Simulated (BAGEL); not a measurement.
# UHF/STO-3G (density fitting with qzvpp-jkfit) run of CH4NSi (SMILES [H]/N=C/[SiH2])

Aim: the vertical ionisation energy of CH4NSi at UHF/STO-3G (density fitting with qzvpp-jkfit), from 2 runs. 

The results are computed with BAGEL 1.2.2.

2 further runs of the same task are left out: 2 set aside as unsound or not needed.

## (1) The molecule

The species is CH4NSi (7 atoms), meant as a doublet with charge 0. SMILES: `[H]/N=C/[SiH2]`. The shape is that of a GFN2-xTB optimisation.

Bond lengths: N1–C2 1.286 Å, C2–Si3 1.829 Å, N1–H4 1.018 Å, C2–H5 1.102 Å, Si3–H6 1.445 Å, Si3–H7 1.453 Å. Angles: N1–C2–Si3 119.7°, N1–C2–H5 123.0°, Si3–C2–H5 117.4°, C2–N1–H4 114.6°, C2–Si3–H6 123.1°, C2–Si3–H7 118.6°, H6–Si3–H7 118.3°.

## (2) The energy at UHF/STO-3G (density fitting with qzvpp-jkfit)

Input file job.json:

```json
{ "bagel" : [

{
  "title" : "molecule",
  "basis" : "sto-3g",
  "df_basis" : "qzvpp-jkfit",
  "angstrom" : true,
  "geometry" : [
    { "atom" : "N", "xyz" : [      -1.548860,      -0.132150,      -0.159430 ] },
    { "atom" : "C", "xyz" : [      -0.314040,      -0.117140,      -0.518110 ] },
    { "atom" : "Si", "xyz" : [       0.986230,       0.201460,       0.727650 ] },
    { "atom" : "H", "xyz" : [      -2.206780,      -0.315210,      -0.914920 ] },
    { "atom" : "H", "xyz" : [       0.010790,      -0.289530,      -1.556520 ] },
    { "atom" : "H", "xyz" : [       0.698950,       0.439760,       2.123830 ] },
    { "atom" : "H", "xyz" : [       2.373720,       0.212800,       0.297500 ] }
  ]
},

{
  "title" : "uhf",
  "nopen" : 1
},

{
  "title" : "print",
  "file" : "orbitals.molden",
  "orbitals" : true
}

]}
```

Started as:

```console
BAGEL_NUM_THREADS=1 BAGEL job.json > job.out
```

The program printed:

```text
* using 1 threads per process

  ===============================================================
  ===============================================================

  *** Geometry ***

  { "atom" : "N", "xyz" : [     -2.926921,     -0.249727,     -0.301279 ] },
  { "atom" : "C", "xyz" : [     -0.593450,     -0.221363,     -0.979086 ] },
  { "atom" : "Si", "xyz" : [      1.863705,      0.380704,      1.375059 ] },
  { "atom" : "H", "xyz" : [     -4.170210,     -0.595661,     -1.728948 ] },
  { "atom" : "H", "xyz" : [      0.020390,     -0.547132,     -2.941397 ] },
  { "atom" : "H", "xyz" : [      1.320824,      0.831026,      4.013457 ] },
  { "atom" : "H", "xyz" : [      4.485681,      0.402134,      0.562194 ] },

  Number of auxiliary basis functions:      352

  Since a DF basis is specified, we compute 2- and 3-index integrals:
    o Being stored without compression. Storage requirement is 0.001 GB

  Number of basis functions:       23
  Number of electrons      :       31

    * METHOD: MOLECULE                             0.14

  *** Open-shell HF ***

  === Nuclear Repulsion ===
    91.1490195402

      * DIIS with orbital gradients will be used.

  === UHF iteration (sto-3g) ===
      0       -378.84571252          0.03814319           0.02
      1       -378.92405538          0.02270174           0.02
      2       -378.94709014          0.01175539           0.02
      3       -378.95546817          0.00236399           0.02
      4       -378.96049808          0.00113497           0.02
      5       -378.96356841          0.00081354           0.02
      6       -378.96566604          0.00070843           0.02
      7       -378.96870789          0.00045112           0.02
      8       -378.96964643          0.00018315           0.02
      9       -378.96970326          0.00013099           0.02
     10       -378.96976338          0.00002634           0.02
     11       -378.96976543          0.00000713           0.02
     12       -378.96976566          0.00000172           0.02
     13       -378.96976571          0.00000069           0.02
     14       -378.96976573          0.00000024           0.02
     15       -378.96976573          0.00000012           0.02
     16       -378.96976573          0.00000005           0.02
     17       -378.96976573          0.00000004           0.02
     18       -378.96976573          0.00000002           0.02
     19       -378.96976573          0.00000001           0.02
     20       -378.96976573          0.00000000           0.02
    * SCF iteration converged.

    * S^2 (UHF) is 1.0688

    * Permanent dipole moment:
           (   -0.378372,     0.059117,     0.454832) a.u.

    * METHOD: UHF                                  0.43

    * METHOD: PRINT                                0.00

  ===============================================================
```

Run time: 0.82 s. Hardware: 1 thread of Intel Xeon Platinum 8259CL at 2.50GHz (Skylake/Cascade Lake), shared host; peak memory 0.08 GiB.

## (3) The singlet cation at the same level

Input file job.json:

```json
{ "bagel" : [

{
  "title" : "molecule",
  "basis" : "sto-3g",
  "df_basis" : "qzvpp-jkfit",
  "angstrom" : true,
  "geometry" : [
    { "atom" : "N", "xyz" : [   -1.548860,   -0.132150,   -0.159430 ] },
    { "atom" : "C", "xyz" : [   -0.314040,   -0.117140,   -0.518110 ] },
    { "atom" : "Si", "xyz" : [    0.986230,    0.201460,    0.727650 ] },
    { "atom" : "H", "xyz" : [   -2.206780,   -0.315210,   -0.914920 ] },
    { "atom" : "H", "xyz" : [    0.010790,   -0.289530,   -1.556520 ] },
    { "atom" : "H", "xyz" : [    0.698950,    0.439760,    2.123830 ] },
    { "atom" : "H", "xyz" : [    2.373720,    0.212800,    0.297500 ] }
  ]
},
{
  "title" : "hf",
  "charge" : 1
},
{
  "title" : "print",
  "file" : "orbitals.molden",
  "orbitals" : true
}

]}
```

Started as:

```console
BAGEL_NUM_THREADS=1 BAGEL job.json > job.out
```

The program printed:

```text
* using 1 threads per process

  ===============================================================
  ===============================================================

  *** Geometry ***

  { "atom" : "N", "xyz" : [     -2.926921,     -0.249727,     -0.301279 ] },
  { "atom" : "C", "xyz" : [     -0.593450,     -0.221363,     -0.979086 ] },
  { "atom" : "Si", "xyz" : [      1.863705,      0.380704,      1.375059 ] },
  { "atom" : "H", "xyz" : [     -4.170210,     -0.595661,     -1.728948 ] },
  { "atom" : "H", "xyz" : [      0.020390,     -0.547132,     -2.941397 ] },
  { "atom" : "H", "xyz" : [      1.320824,      0.831026,      4.013457 ] },
  { "atom" : "H", "xyz" : [      4.485681,      0.402134,      0.562194 ] },

  Number of auxiliary basis functions:      352

  Since a DF basis is specified, we compute 2- and 3-index integrals:
    o Being stored without compression. Storage requirement is 0.001 GB

  Number of basis functions:       23
  Number of electrons      :       31

    * METHOD: MOLECULE                             0.10

  *** RHF ***

  === Nuclear Repulsion ===
    91.1490195402

      * DIIS with orbital gradients will be used.

  === RHF iteration (sto-3g) ===
      0       -378.69519423          0.02467167           0.01
      1       -378.76946350          0.01447511           0.01
      2       -378.79680796          0.00225939           0.01
      3       -378.79849884          0.00081354           0.01
      4       -378.79878225          0.00022243           0.01
      5       -378.79880341          0.00003003           0.01
      6       -378.79880373          0.00000629           0.01
      7       -378.79880375          0.00000182           0.01
      8       -378.79880375          0.00000066           0.01
      9       -378.79880375          0.00000021           0.01
     10       -378.79880375          0.00000005           0.01
     11       -378.79880375          0.00000002           0.01
     12       -378.79880375          0.00000001           0.01
    * SCF iteration converged.

    * Permanent dipole moment:
           (   -1.225313,    -0.099802,    -0.088996) a.u.

    * METHOD: HF                                   0.17

    * METHOD: PRINT                                0.00

  ===============================================================
```

Run time: 0.5 s. Hardware: 1 thread of Intel Xeon Platinum 8259CL at 2.50GHz (Skylake/Cascade Lake), shared host; peak memory 0.08 GiB.

## (4) Outcome

Level: UHF/STO-3G (density fitting with qzvpp-jkfit).

| quantity | value |
| --- | --- |
| doublet CH4NSi: total energy | -378.96977 Eh |
| doublet CH4NSi: dipole moment | 1.51 D |
| doublet CH4NSi: ⟨S²⟩ | 1.069 |
| singlet cation: total energy | -378.79880 Eh |
| singlet cation: HOMO energy | -15.59 eV |
| singlet cation: LUMO energy | -3.44 eV |
| singlet cation: HOMO–LUMO gap | 12.15 eV |
| vertical ionisation energy (to the singlet cation) | 4.652 eV |

**Reading.** The vertical ionisation energy comes to 4.65 eV (449 kJ/mol). Only the singlet of the ionised species was computed; a triplet could lie lower. In a minimal basis such a difference can be off by several eV, whatever the method. ⟨S²⟩ (doublet CH4NSi) is 1.07 where a pure doublet has 0.75: the reference is spin-contaminated.
